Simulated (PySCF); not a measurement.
C₄H₇O (doublet state).
Structure used (GFN2-xTB), in Å, numbered top down from 1:
```
atom  x, y, z in Å
O1     2.0184   -0.3278    0.8909
C2     1.3255   -0.1917   -0.3293
C3    -0.0096    0.4212   -0.1944
C4    -1.3091    0.0717   -0.7768
C5    -1.1207    0.1571    0.7276
H6     1.9567    0.5029    1.3749
H7     1.2486   -1.2126   -0.7371
H8     1.9282    0.3938   -1.0476
H9    -1.4364   -0.8979   -1.2465
H10   -1.8989    0.8480   -1.2449
H11   -1.1080   -0.7519    1.3197
H12   -1.5933    0.9864    1.2375
```

The hyperfine couplings belong to this conformer and change with its torsions.

The species is `OC[C]1CC1` [radical].

Level of theory: UKS B3LYP, pcH-1 on C H O, non-relativistic, mean-field spin-orbit, GIAO in PySCF 2.14.0. Geometry: GFN2-xTB, one conformer, isolated molecule. The geometry wasn't refined by DFT: couplings that depend on bond lengths, twists or pyramidal angles can differ widely from those at the functional's own minimum. Stability of the SCF solution: not tested.

(1) Give the principal g shifts and their parts.

(2) What are the electron Larmor frequencies g μB B/h along the three axes at 3350 mT?

(3) Average each term over the three axes. Which is largest in size?

(4) At 9.569 GHz, how far is the centre of the isotropic spectrum from where a free electron (g = 2.002319) resonates?

(5) In a frozen sample, at which fields do the three g values resonate at 9.5, 34, 94 and 263 GHz (hyperfine left aside), and which band first spreads them over more than twice a line width of 0.5 mT?

Answers

(1) 
| Δg (ppm) | 1 | 2 | 3 |
| --- | --- | --- | --- |
| relativistic mass correction | -142 | -142 | -142 |
| gauge correction | 8 | 12 | 12 |
| orbital Zeeman/spin–orbit | -37 | 669 | 822 |
| total | -171 | 539 | 692 |

So g = 2.00215, 2.00286, 2.00301 and g_iso = 2.00267; the tensor is rhombic: the two nearest values differ by 18 % of g3 − g1. Axes: g3 points within 9° of the C2–C3 bond.

(2) 93.8756, 93.9089, 93.9161 GHz for g1, g2 and g3, a range of 40.5 MHz.

(3) The orbital-Zeeman/spin–orbit term 485, the mass correction -142 and the gauge correction 11 ppm, for a total of 354 ppm. The orbital-Zeeman/spin–orbit term is the largest in size. The mass correction is the same along every axis, so the anisotropy comes from the other two: their spans along these axes are 4 (gauge) and 859 ppm (orbital Zeeman/spin–orbit).

(4) B = hν/(g μB) with μB/h = 13.99624 MHz/mT gives 341.45 mT for the free electron and 341.39 mT at g_iso, 0.06 mT lower.

(5) 
| band | GHz | B(g3) mT | B(g2) mT | B(g1) mT | spread mT |
| --- | --- | --- | --- | --- | --- |
| X | 9.5 | 338.87 | 338.89 | 339.01 | 0.15 |
| Q | 34.0 | 1212.79 | 1212.88 | 1213.31 | 0.52 |
| W | 94.0 | 3352.99 | 3353.25 | 3354.44 | 1.45 |
| J | 263.0 | 9381.25 | 9381.97 | 9385.29 | 4.04 |

The spread grows in proportion to the frequency. W band is the first where it exceeds 1.0 mT.

The largest Mulliken spin population is on C3 (+0.91). The angles at C3 add up to 326.0°, so it is pyramidal.

The HOMO–LUMO gaps are 6.99 eV among the α and 5.53 eV among the β orbitals.

Cost: the PySCF run behind this (12 atoms in its input) took 19 s of wall time on one thread (processor not recorded).
